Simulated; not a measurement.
Results of PBE (PAW) for hcp Re.

Numerical settings: plane-wave cutoff 500 eV, 20×12×1 k mesh (along the axes of the cell as run), Fermi–Dirac smearing 0.1 eV, scalar-relativistic PAW data made under PBE.

Task: Estimate the surface energy of the (10-10) face and work function of the (10-10) face that the calculation returns.

Result: 
* **surface energy of the (10-10) face**: 3.97 J/m²
* **work function of the (10-10) face**: 4.18 eV

The slab of 10 atoms is relaxed and unreconstructed.

Spin–orbit coupling is not included.
